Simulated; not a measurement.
# AlF2H2 with multiplicity 2: two geometries relaxed, part 2 of 2

Are the two ends of the reaction (atom abstraction by a radical) separate minima, and which lies lower? Each is relaxed from a guess. Meant to form: F2–F5; to break: Al1–F2. The start is a guess near the saddle point, from which both ends are pulled out.

UKS PBE-D4/def2-SVP. The steps go on from the part before.

### Step 4. A restrained relaxation towards end B

Springs on the bonds that form and break draw the guess towards this end; the thresholds are loose.

input.yaml

```yaml
crystal:
  periodic: [false, false, false]
  atoms:
    - { symbol: Al, position_ang: [0.0, 0.0, 0.0] }
    - { symbol: F, position_ang: [0.0, 0.0, 1.94] }
    - { symbol: H, position_ang: [1.351, 0.0, -0.78] }
    - { symbol: H, position_ang: [-1.351, 0.0, -0.78] }
    - { symbol: F, position_ang: [0.0, 0.0, 3.38] }
magnetization:
  spin_polarized: true
  initial_magnetization: 1
basis:
  gaussian: { orbitals: def2-SVP }
hamiltonian:
  xc: pbe
  dispersion: d4
relax:
  f_tol: 0.15
  max_steps: 25
  restrain:
    - { distance: [1, 4], at: 1.14, k: 30.0 }
    - { distance: [0, 1], at: 2.89, k: 30.0 }
output:
  orbitals: {}
```

On the command line:

```bash
$ dft run input.yaml --threads 1 --pin off --max-ram 2048MiB --backend cpu --events-out ev --progress --plain --runs-dir out
```

What it wrote:

```text
Warning: RAYON_NUM_THREADS=1 ignored (pool sized by the plan → 1); use --threads N
The last accepted step is kept in <dir> (removed where the run ends without a failure and the disk answers)
Engine: dft, aarch64-unknown-linux-gnu
Functional definition: PBE
  parameter kappa = 0.804
  parameter beta = 0.06672455060314922
  exchange = pbe_x(kappa = kappa, mu = beta*pi^2/3)
  correlation = pbe_c(beta = beta)
605 factors; their error is unknown
mean field evaluation 1: about -12040.5893 eV, gradient 2.4e1 eV
mean field evaluation 2: about -11924.1046 eV, gradient 1.4e2 eV
mean field evaluation 4: about -12042.5948 eV, gradient 1.1e1 eV
mean field evaluation 8: about -12042.9696 eV, gradient 1.7e-1 eV
mean field evaluation 16: about -12042.9338 eV, gradient 8.4e-6 eV
mean field evaluation 32: about -12041.5301 eV, gradient 5.2e0 eV
mean field -12042.93382458 eV, -442.5696550595 hartree, gradient 8.4e-6 eV, S^2 0.751567; 3 other end points of the search recorded, 0 dependent functions left out
the calculation of the forces begins
reference -12042.93385765 eV, -442.5696562748 hartree; 17, 16 occupied and 39, 40 virtual orbitals, 605 factors
relax step   1: F+E_penalty+E_count = -12042.97832253 eV  Δ(F+E_penalty+E_count) = +0.000e0 eV  max|allowed force component| = 1.288e1 eV/Å  E_restraint = 14.88750000 eV  max|allowed force component, restraints' pulls added| = 2.676e1 eV/Å  Δτ_max = 0.0000 Å  (104 SCF iters, accepted)
  distance F 1 - F 4 = 1.4400 Å
  distance Al 0 - F 1 = 1.9400 Å
these checks for a lower state are left out or cut short: starts, cluster_reference, orbital_swaps, neighbouring_geometries, increment
605 factors; their error is unknown
mean field -12042.10272597 eV, -442.5391127492 hartree, gradient 2.4e-5 eV, S^2 0.752694; 0 other end points of the search recorded, 0 dependent functions left out
the calculation of the forces begins
reference -12042.10276087 eV, -442.5391140314 hartree; 17, 16 occupied and 39, 40 virtual orbitals, 605 factors
relax step   2: F+E_penalty+E_count = -12042.14699229 eV  Δ(F+E_penalty+E_count) = +8.313e-1 eV  max|allowed force component| = 1.044e1 eV/Å  E_restraint = 7.15198372 eV  max|allowed force component, restraints' pulls added| = 1.685e1 eV/Å  Δτ_max = 0.1905 Å  (36 SCF iters, accepted)
  distance F 1 - F 4 = 1.4175 Å
  distance Al 0 - F 1 = 2.2577 Å
these checks for a lower state are left out or cut short: starts, cluster_reference, orbital_swaps, neighbouring_geometries, increment
605 factors; their error is unknown
mean field -12040.97929805 eV, -442.4978275344 hartree, gradient 1.9e-5 eV, S^2 0.751794; 0 other end points of the search recorded, 0 dependent functions left out
the calculation of the forces begins
reference -12040.97933416 eV, -442.4978288613 hartree; 17, 16 occupied and 39, 40 virtual orbitals, 605 factors
relax step   3: F+E_penalty+E_count = -12041.02511045 eV  Δ(F+E_penalty+E_count) = +1.122e0 eV  max|allowed force component| = 9.123e0 eV/Å  E_restraint = 1.71626392 eV  max|allowed force component, restraints' pulls added| = 5.730e0 eV/Å  Δτ_max = 0.1950 Å  (37 SCF iters, accepted)
  distance F 1 - F 4 = 1.3433 Å
  distance Al 0 - F 1 = 2.6196 Å
these checks for a lower state are left out or cut short: starts, cluster_reference, orbital_swaps, neighbouring_geometries, increment
605 factors; their error is unknown
mean field evaluation 64: about -12041.1906 eV, gradient 1.3e-5 eV
mean field -12041.19060835 eV, -442.5055930446 hartree, gradient 1.3e-5 eV, S^2 0.751410; 0 other end points of the search recorded, 0 dependent functions left out
the calculation of the forces begins
reference -12041.19064352 eV, -442.5055943371 hartree; 17, 16 occupied and 39, 40 virtual orbitals, 605 factors
relax step   4: F+E_penalty+E_count = -12041.23339393 eV  Δ(F+E_penalty+E_count) = -2.083e-1 eV  max|allowed force component| = 6.860e0 eV/Å  E_restraint = 0.70241886 eV  max|allowed force component, restraints' pulls added| = 6.169e-1 eV/Å  Δτ_max = 0.1996 Å  (33 SCF iters, accepted)
  distance F 1 - F 4 = 1.3546 Å
  distance Al 0 - F 1 = 2.8625 Å
these checks for a lower state are left out or cut short: starts, cluster_reference, orbital_swaps, neighbouring_geometries, increment
605 factors; their error is unknown
mean field -12041.28417946 eV, -442.5090317194 hartree, gradient 1.6e-5 eV, S^2 0.751440; 0 other end points of the search recorded, 0 dependent functions left out
the calculation of the forces begins
reference -12041.28421467 eV, -442.5090330134 hartree; 17, 16 occupied and 39, 40 virtual orbitals, 605 factors
relax step   5: F+E_penalty+E_count = -12041.32647462 eV  Δ(F+E_penalty+E_count) = -9.308e-2 eV  max|allowed force component| = 6.001e0 eV/Å  E_restraint = 0.69812029 eV  max|allowed force component, restraints' pulls added| = 8.353e-1 eV/Å  Δτ_max = 0.1821 Å  (33 SCF iters, accepted)
  distance F 1 - F 4 = 1.3555 Å
  distance Al 0 - F 1 = 2.8807 Å
these checks for a lower state are left out or cut short: starts, cluster_reference, orbital_swaps, neighbouring_geometries, increment
605 factors; their error is unknown
mean field -12041.23008527 eV, -442.5070437946 hartree, gradient 1.6e-5 eV, S^2 0.751351; 0 other end points of the search recorded, 0 dependent functions left out
the calculation of the forces begins
reference -12041.23012067 eV, -442.5070450958 hartree; 17, 16 occupied and 39, 40 virtual orbitals, 605 factors
relax step   6: F+E_penalty+E_count = -12041.27247533 eV  Δ(F+E_penalty+E_count) = +5.400e-2 eV  max|allowed force component| = 6.464e0 eV/Å  E_restraint = 0.63326252 eV  max|allowed force component, restraints' pulls added| = 6.698e-2 eV/Å  Δτ_max = 0.0414 Å  (32 SCF iters, accepted)
  distance F 1 - F 4 = 1.3453 Å
  distance Al 0 - F 1 = 2.8805 Å
605 factors; their error is unknown
mean field evaluation 96: about -12041.2301 eV, gradient 1.9e-3 eV
mean field -12041.23008527 eV, -442.5070437946 hartree, gradient 1.5e-5 eV, S^2 0.751351; 1 other end points of the search recorded, 0 dependent functions left out
the calculation of the forces begins
reference -12041.23012067 eV, -442.5070450958 hartree; 17, 16 occupied and 39, 40 virtual orbitals, 605 factors
Total energy: -12041.27251074 eV, -442.5086029020 hartree
Atom 0 at     0.000000    -0.000000    -0.360557 Å, force    -0.000000     0.000000     0.351374 eV/Å
Atom 1 at    -0.000000     0.000000     2.519963 Å, force     0.000000    -0.000000    -6.463792 eV/Å
Atom 2 at     1.418524    -0.000000    -1.132309 Å, force    -0.038607    -0.000000    -0.008869 eV/Å
Atom 3 at    -1.418524    -0.000000    -1.132309 Å, force     0.038607    -0.000000    -0.008869 eV/Å
Atom 4 at     0.000000    -0.000000     3.865213 Å, force    -0.000000     0.000000     6.130156 eV/Å
Dipole moment:    -0.000000    -0.000000    -0.306613 e Å
```

Run time: 15 s. Hardware: 1 thread of Arm Neoverse V1, shared host; peak memory 0.13 GiB.

The steps of the relaxation:

```tsv
step	energy from step 1 (eV)	largest force component (eV/Å)
1	0.0000	12.8770
2	0.8313	10.4420
3	1.9532	9.1229
4	1.7449	6.8600
5	1.6518	6.0012
6	1.7058	6.4638
```

Step 1 is the start. Energies and forces in the table leave out the springs, which the log lists apart; the run stops on the force with the springs' pull added.

After: Bond lengths: Al1–H3 1.615 Å, Al1–H4 1.615 Å, F2–F5 1.345 Å. Angles: H3–Al1–H4 122.9°.

Pairs that crossed the distance rule for bonds on the way: came closer F2–F5; moved apart Al1–F2.

### Step 5. Relaxing end B

It starts where the restrained run ended.

input.yaml

```yaml
crystal:
  periodic: [false, false, false]
  atoms:
    - { symbol: Al, position_ang: [0.0, 0.0, -0.360557] }
    - { symbol: F, position_ang: [0.0, 0.0, 2.519963] }
    - { symbol: H, position_ang: [1.418524, 0.0, -1.132309] }
    - { symbol: H, position_ang: [-1.418524, 0.0, -1.132309] }
    - { symbol: F, position_ang: [0.0, 0.0, 3.865213] }
magnetization:
  spin_polarized: true
  initial_magnetization: 1
basis:
  gaussian: { orbitals: def2-SVP }
hamiltonian:
  xc: pbe
  dispersion: d4
relax:
  f_tol: 0.03
  max_steps: 50
output:
  orbitals: {}
```

On the command line:

```bash
$ dft run input.yaml --threads 1 --pin off --max-ram 2048MiB --backend cpu --events-out ev --progress --plain --runs-dir out
```

What it wrote:

```text
Warning: RAYON_NUM_THREADS=1 ignored (pool sized by the plan → 1); use --threads N
The last accepted step is kept in <dir> (removed where the run ends without a failure and the disk answers)
Engine: dft, aarch64-unknown-linux-gnu
Functional definition: PBE
  parameter kappa = 0.804
  parameter beta = 0.06672455060314922
  exchange = pbe_x(kappa = kappa, mu = beta*pi^2/3)
  correlation = pbe_c(beta = beta)
605 factors; their error is unknown
mean field evaluation 1: about -12039.9881 eV, gradient 1.6e1 eV
mean field evaluation 2: about -12039.9641 eV, gradient 1.7e1 eV
mean field evaluation 4: about -12041.2540 eV, gradient 1.8e0 eV
mean field evaluation 8: about -12041.2300 eV, gradient 9.5e-2 eV
mean field evaluation 16: about -12039.3905 eV, gradient 5.5e0 eV
mean field -12041.23008423 eV, -442.5070437565 hartree, gradient 3.4e-5 eV, S^2 0.751351; 0 other end points of the search recorded, 0 dependent functions left out
the calculation of the forces begins
reference -12041.23011963 eV, -442.5070450577 hartree; 17, 16 occupied and 39, 40 virtual orbitals, 605 factors
relax step   1: F+E_penalty+E_count = -12041.27247430 eV  Δ(F+E_penalty+E_count) = +0.000e0 eV  max|allowed force component| = 6.464e0 eV/Å  Δτ_max = 0.0000 Å  (31 SCF iters, accepted)
these checks for a lower state are left out or cut short: starts, cluster_reference, orbital_swaps, neighbouring_geometries, increment
605 factors; their error is unknown
mean field -12041.91858510 eV, -442.5323456967 hartree, gradient 2.6e-5 eV, S^2 0.752948; 0 other end points of the search recorded, 0 dependent functions left out
the calculation of the forces begins
reference -12041.91861996 eV, -442.5323469778 hartree; 17, 16 occupied and 39, 40 virtual orbitals, 605 factors
relax step   2: F+E_penalty+E_count = -12041.96359462 eV  Δ(F+E_penalty+E_count) = -6.911e-1 eV  max|allowed force component| = 6.406e0 eV/Å  Δτ_max = 0.1947 Å  (37 SCF iters, accepted)
these checks for a lower state are left out or cut short: starts, cluster_reference, orbital_swaps, neighbouring_geometries, increment
605 factors; their error is unknown
mean field evaluation 32: about -12043.2920 eV, gradient 8.4e-4 eV
mean field -12043.29195578 eV, -442.5828161383 hartree, gradient 1.0e-5 eV, S^2 0.752946; 0 other end points of the search recorded, 0 dependent functions left out
the calculation of the forces begins
reference -12043.29198891 eV, -442.5828173560 hartree; 17, 16 occupied and 39, 40 virtual orbitals, 605 factors
relax step   3: F+E_penalty+E_count = -12043.33516371 eV  Δ(F+E_penalty+E_count) = -1.372e0 eV  max|allowed force component| = 6.502e0 eV/Å  Δτ_max = 0.1945 Å  (38 SCF iters, accepted)
these checks for a lower state are left out or cut short: starts, cluster_reference, orbital_swaps, neighbouring_geometries, increment
605 factors; their error is unknown
mean field -12044.57057763 eV, -442.6298046247 hartree, gradient 1.2e-5 eV, S^2 0.751079; 0 other end points of the search recorded, 0 dependent functions left out
the calculation of the forces begins
reference -12044.57061016 eV, -442.6298058202 hartree; 17, 16 occupied and 39, 40 virtual orbitals, 605 factors
relax step   4: F+E_penalty+E_count = -12044.61254533 eV  Δ(F+E_penalty+E_count) = -1.277e0 eV  max|allowed force component| = 5.954e0 eV/Å  Δτ_max = 0.1927 Å  (37 SCF iters, accepted)
these checks for a lower state are left out or cut short: starts, cluster_reference, orbital_swaps, neighbouring_geometries, increment
605 factors; their error is unknown
mean field -12045.54582425 eV, -442.6656442771 hartree, gradient 1.2e-5 eV, S^2 0.750932; 0 other end points of the search recorded, 0 dependent functions left out
the calculation of the forces begins
reference -12045.54585684 eV, -442.6656454745 hartree; 17, 16 occupied and 39, 40 virtual orbitals, 605 factors
relax step   5: F+E_penalty+E_count = -12045.58873719 eV  Δ(F+E_penalty+E_count) = -9.762e-1 eV  max|allowed force component| = 1.672e0 eV/Å  Δτ_max = 0.1945 Å  (37 SCF iters, accepted)
these checks for a lower state are left out or cut short: starts, cluster_reference, orbital_swaps, neighbouring_geometries, increment
605 factors; their error is unknown
mean field evaluation 64: about -12045.7030 eV, gradient 1.6e-5 eV
mean field -12045.70297412 eV, -442.6714194284 hartree, gradient 1.6e-5 eV, S^2 0.750889; 0 other end points of the search recorded, 0 dependent functions left out
the calculation of the forces begins
reference -12045.70300734 eV, -442.6714206489 hartree; 17, 16 occupied and 39, 40 virtual orbitals, 605 factors
relax step   6: F+E_penalty+E_count = -12045.74472752 eV  Δ(F+E_penalty+E_count) = -1.560e-1 eV  max|allowed force component| = 2.063e-1 eV/Å  Δτ_max = 0.1309 Å  (37 SCF iters, accepted)
these checks for a lower state are left out or cut short: starts, cluster_reference, orbital_swaps, neighbouring_geometries, increment
605 factors; their error is unknown
mean field -12045.70946717 eV, -442.6716580432 hartree, gradient 8.2e-6 eV, S^2 0.750882; 0 other end points of the search recorded, 0 dependent functions left out
the calculation of the forces begins
reference -12045.70950031 eV, -442.6716592613 hartree; 17, 16 occupied and 39, 40 virtual orbitals, 605 factors
relax step   7: F+E_penalty+E_count = -12045.75102701 eV  Δ(F+E_penalty+E_count) = -6.299e-3 eV  max|allowed force component| = 4.423e-2 eV/Å  Δτ_max = 0.0331 Å  (35 SCF iters, accepted)
these checks for a lower state are left out or cut short: starts, cluster_reference, orbital_swaps, neighbouring_geometries, increment
605 factors; their error is unknown
mean field -12045.70952903 eV, -442.6716603169 hartree, gradient 1.0e-5 eV, S^2 0.750881; 0 other end points of the search recorded, 0 dependent functions left out
the calculation of the forces begins
reference -12045.70956218 eV, -442.6716615349 hartree; 17, 16 occupied and 39, 40 virtual orbitals, 605 factors
relax step   8: F+E_penalty+E_count = -12045.75108313 eV  Δ(F+E_penalty+E_count) = -5.612e-5 eV  max|allowed force component| = 2.085e-2 eV/Å  Δτ_max = 0.0022 Å  (30 SCF iters, accepted)
605 factors; their error is unknown
mean field evaluation 96: about -12045.7095 eV, gradient 1.2e-5 eV
mean field evaluation 128: about -12045.3075 eV, gradient 6.8e-1 eV
mean field evaluation 160: about -12045.5854 eV, gradient 6.3e-1 eV
mean field -12045.70952903 eV, -442.6716603169 hartree, gradient 1.0e-5 eV, S^2 0.750881; 11 other end points of the search recorded, 0 dependent functions left out
the calculation of the forces begins
reference -12045.70956218 eV, -442.6716615349 hartree; 17, 16 occupied and 39, 40 virtual orbitals, 605 factors
Total energy: -12045.75111628 eV, -442.6731886197 hartree
Atom 0 at    -0.000000     0.000000    -0.075129 Å, force    -0.000000     0.000000    -0.020851 eV/Å
Atom 1 at     0.000000    -0.000000     1.616254 Å, force     0.000000    -0.000000     0.018639 eV/Å
Atom 2 at     1.429613    -0.000000    -0.767089 Å, force     0.002171    -0.000000    -0.001020 eV/Å
Atom 3 at    -1.429613    -0.000000    -0.767089 Å, force    -0.002171     0.000000    -0.001020 eV/Å
Atom 4 at     0.000000     0.000000     3.753053 Å, force    -0.000000     0.000000     0.004253 eV/Å
Dipole moment:    -0.000000    -0.000000    -0.539119 e Å
```

Wall time 27 s (1 thread of Arm Neoverse V1, shared host); peak memory 0.13 GiB.

Relaxation path:

```tsv
step	energy from step 1 (eV)	largest force component (eV/Å)
1	0.0000	6.4638
2	-0.6911	6.4065
3	-2.0627	6.5017
4	-3.3401	5.9536
5	-4.3163	1.6717
6	-4.4723	0.2063
7	-4.4786	0.0442
8	-4.4786	0.0209
```

Step 1 is the start.

After: Bond lengths: Al1–F2 1.691 Å, Al1–H3 1.588 Å, Al1–H4 1.588 Å. Angles: F2–Al1–H3 115.8°, F2–Al1–H4 115.8°, H3–Al1–H4 128.3°.

Pairs that crossed the distance rule for bonds on the way: came closer Al1–F2; moved apart F2–F5.

### Step 6. What came out

This closing draws on all 2 parts.

| quantity | value |
| --- | --- |
| end A | 3 moves, 0.025 eV lower |
| end B | 7 moves, 4.479 eV lower |
| largest difference between the ends | 0.00 Å |
| end B relative to end A | -0.000 eV |

In words: The two relaxations end at one structure, within 0.00 Å: no second minimum was found from this start, which doesn't rule one out.
